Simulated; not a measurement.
Born–Oppenheimer molecular dynamics of C5H10S (16 atoms, charge 0, multiplicity 1). It starts from a relaxed structure.

Theory: UKS PBE-D4/STO-3G.

| Quantity | Value |
| --- | --- |
| ensemble | NVT, Nosé–Hoover chain |
| time step | 1 fs |
| steps asked | 141 |
| set temperature | 1500 K |
| thermostat | time constant 20 fs, chain length 1 |
| seed | 751864 |

Frames 1 fs apart, positions in Å.

Velocities at 60.0 fs (Å/ps):

```
C 14.74 -4.84 -2.12
C -12.54 8.64 -3.58
C -18.52 -7.33 4.46
C 1.50 -8.89 9.88
C -17.29 20.31 11.42
S 1.70 -0.63 -7.82
H 7.64 43.50 -8.35
H 48.65 -4.14 -27.84
H 34.87 -59.88 -16.65
H -84.36 -43.59 -0.59
H 1.48 -3.03 44.68
H 94.05 16.40 22.48
H 70.91 11.28 -35.52
H 6.79 4.71 -72.44
H 151.38 21.64 71.19
H -3.01 -60.69 32.40
```

```xyz
16
Properties=species:S:1:pos:R:3 time_fs=60.0 energy_less_start_eV=4.189 T=2911
C 0.667 -2.156 0.677
C -0.139 -0.961 -0.121
C 0.233 0.676 0.084
C 0.650 1.087 -1.180
C -1.397 1.373 0.632
S -1.458 1.851 2.062
H 1.464 -2.554 -0.101
H 0.092 -3.039 0.995
H 1.190 -1.697 1.536
H 0.085 -1.370 -1.161
H -1.206 -1.085 0.078
H 0.743 0.878 0.931
H 0.722 2.095 -1.304
H 1.730 0.679 -1.264
H -0.087 0.908 -2.106
H -2.309 1.710 -0.205
16
Properties=species:S:1:pos:R:3 time_fs=61.0 energy_less_start_eV=3.549 T=3258
C 0.683 -2.160 0.674
C -0.151 -0.953 -0.125
C 0.211 0.666 0.089
C 0.653 1.078 -1.173
C -1.414 1.393 0.640
S -1.456 1.851 2.055
H 1.465 -2.507 -0.100
H 0.138 -3.042 0.968
H 1.226 -1.759 1.520
H -0.003 -1.406 -1.159
H -1.208 -1.088 0.123
H 0.853 0.898 0.971
H 0.798 2.128 -1.339
H 1.730 0.685 -1.343
H 0.074 0.925 -2.024
H -2.298 1.641 -0.164
16
Properties=species:S:1:pos:R:3 time_fs=62.0 energy_less_start_eV=4.511 T=2839
C 0.700 -2.163 0.668
C -0.162 -0.946 -0.127
C 0.183 0.654 0.097
C 0.660 1.070 -1.168
C -1.430 1.412 0.640
S -1.455 1.851 2.051
H 1.458 -2.456 -0.086
H 0.173 -3.051 0.942
H 1.265 -1.819 1.513
H -0.096 -1.425 -1.154
H -1.216 -1.092 0.169
H 0.964 0.916 1.009
H 0.877 2.182 -1.365
H 1.713 0.693 -1.423
H 0.217 0.924 -1.961
H -2.264 1.561 -0.112
16
Properties=species:S:1:pos:R:3 time_fs=63.0 energy_less_start_eV=5.114 T=2522
C 0.717 -2.163 0.661
C -0.172 -0.942 -0.128
C 0.152 0.640 0.109
C 0.676 1.068 -1.161
C -1.442 1.427 0.632
S -1.454 1.853 2.049
H 1.451 -2.406 -0.070
H 0.194 -3.069 0.919
H 1.309 -1.873 1.518
H -0.190 -1.426 -1.147
H -1.227 -1.095 0.218
H 1.054 0.925 1.025
H 0.953 2.228 -1.378
H 1.687 0.698 -1.497
H 0.293 0.892 -1.990
H -2.223 1.474 -0.061
16
Properties=species:S:1:pos:R:3 time_fs=64.0 energy_less_start_eV=5.063 T=2539
C 0.734 -2.160 0.652
C -0.183 -0.940 -0.127
C 0.121 0.625 0.124
C 0.699 1.072 -1.152
C -1.450 1.440 0.620
S -1.453 1.855 2.050
H 1.456 -2.364 -0.066
H 0.205 -3.092 0.896
H 1.353 -1.919 1.533
H -0.281 -1.412 -1.140
H -1.235 -1.098 0.267
H 1.110 0.920 1.014
H 1.018 2.253 -1.375
H 1.661 0.698 -1.556
H 0.305 0.834 -2.106
H -2.199 1.386 -0.036
16
Properties=species:S:1:pos:R:3 time_fs=65.0 energy_less_start_eV=5.099 T=2535
C 0.749 -2.155 0.644
C -0.195 -0.941 -0.122
C 0.090 0.610 0.141
C 0.726 1.081 -1.146
C -1.452 1.449 0.605
S -1.452 1.858 2.054
H 1.481 -2.333 -0.083
H 0.208 -3.115 0.871
H 1.392 -1.956 1.552
H -0.366 -1.384 -1.135
H -1.238 -1.099 0.317
H 1.128 0.902 0.980
H 1.067 2.252 -1.356
H 1.646 0.688 -1.593
H 0.285 0.772 -2.234
H -2.214 1.295 -0.052
16
Properties=species:S:1:pos:R:3 time_fs=66.0 energy_less_start_eV=4.954 T=2596
C 0.764 -2.149 0.637
C -0.207 -0.944 -0.114
C 0.061 0.596 0.159
C 0.754 1.092 -1.147
C -1.447 1.455 0.588
S -1.452 1.862 2.060
H 1.523 -2.312 -0.120
H 0.211 -3.130 0.842
H 1.419 -1.986 1.568
H -0.443 -1.345 -1.133
H -1.232 -1.101 0.367
H 1.104 0.870 0.926
H 1.097 2.224 -1.324
H 1.649 0.664 -1.609
H 0.253 0.721 -2.333
H -2.259 1.200 -0.101
16
Properties=species:S:1:pos:R:3 time_fs=67.0 energy_less_start_eV=4.812 T=2648
C 0.778 -2.142 0.629
C -0.221 -0.949 -0.103
C 0.035 0.583 0.176
C 0.781 1.106 -1.153
C -1.439 1.458 0.567
S -1.452 1.867 2.067
H 1.571 -2.298 -0.164
H 0.215 -3.132 0.806
H 1.431 -2.007 1.576
H -0.509 -1.296 -1.133
H -1.218 -1.103 0.415
H 1.039 0.826 0.859
H 1.111 2.177 -1.281
H 1.667 0.627 -1.604
H 0.217 0.689 -2.392
H -2.310 1.108 -0.157
16
Properties=species:S:1:pos:R:3 time_fs=68.0 energy_less_start_eV=4.842 T=2593
C 0.792 -2.135 0.620
C -0.236 -0.956 -0.088
C 0.011 0.573 0.191
C 0.806 1.119 -1.165
C -1.429 1.456 0.544
S -1.452 1.872 2.075
H 1.612 -2.288 -0.204
H 0.224 -3.119 0.765
H 1.427 -2.018 1.574
H -0.565 -1.240 -1.132
H -1.200 -1.107 0.463
H 0.940 0.773 0.789
H 1.112 2.129 -1.232
H 1.695 0.580 -1.579
H 0.187 0.678 -2.407
H -2.346 1.029 -0.202
16
Properties=species:S:1:pos:R:3 time_fs=69.0 energy_less_start_eV=5.104 T=2427
C 0.807 -2.127 0.609
C -0.252 -0.965 -0.071
C -0.010 0.563 0.202
C 0.829 1.128 -1.182
C -1.418 1.451 0.519
S -1.453 1.878 2.084
H 1.639 -2.281 -0.230
H 0.237 -3.095 0.719
H 1.409 -2.020 1.563
H -0.608 -1.181 -1.128
H -1.181 -1.115 0.512
H 0.829 0.718 0.735
H 1.110 2.104 -1.183
H 1.728 0.527 -1.535
H 0.166 0.691 -2.378
H -2.360 0.968 -0.230
16
Properties=species:S:1:pos:R:3 time_fs=70.0 energy_less_start_eV=4.931 T=2510
C 0.823 -2.120 0.596
C -0.268 -0.975 -0.051
C -0.033 0.555 0.206
C 0.849 1.130 -1.202
C -1.407 1.442 0.493
S -1.454 1.884 2.093
H 1.649 -2.273 -0.238
H 0.253 -3.065 0.671
H 1.381 -2.011 1.547
H -0.639 -1.122 -1.117
H -1.166 -1.129 0.562
H 0.749 0.671 0.727
H 1.114 2.124 -1.135
H 1.758 0.477 -1.473
H 0.161 0.729 -2.307
H -2.348 0.928 -0.237
16
Properties=species:S:1:pos:R:3 time_fs=71.0 energy_less_start_eV=3.647 T=3084
C 0.838 -2.112 0.579
C -0.284 -0.985 -0.030
C -0.060 0.547 0.201
C 0.864 1.126 -1.225
C -1.395 1.429 0.467
S -1.456 1.890 2.101
H 1.643 -2.264 -0.230
H 0.268 -3.036 0.622
H 1.348 -1.992 1.532
H -0.659 -1.069 -1.099
H -1.157 -1.149 0.613
H 0.735 0.639 0.788
H 1.122 2.177 -1.088
H 1.781 0.436 -1.398
H 0.174 0.790 -2.198
H -2.312 0.911 -0.225
```

Of the whole run (141 fs, mean temperature of the second half 1276 K): The conserved energy wandered by up to 14.2 meV per atom (net 2.0 meV per atom), which is poor conservation. The mean temperature of the second half is 15 % below the set value. A run of 0.14 ps of so small a system gives no equilibrium averages. Limits of this set-up: minimal basis.

The run took 13 min on 1 thread of Arm Neoverse V1 (shared host), peak memory 0.13 GiB.
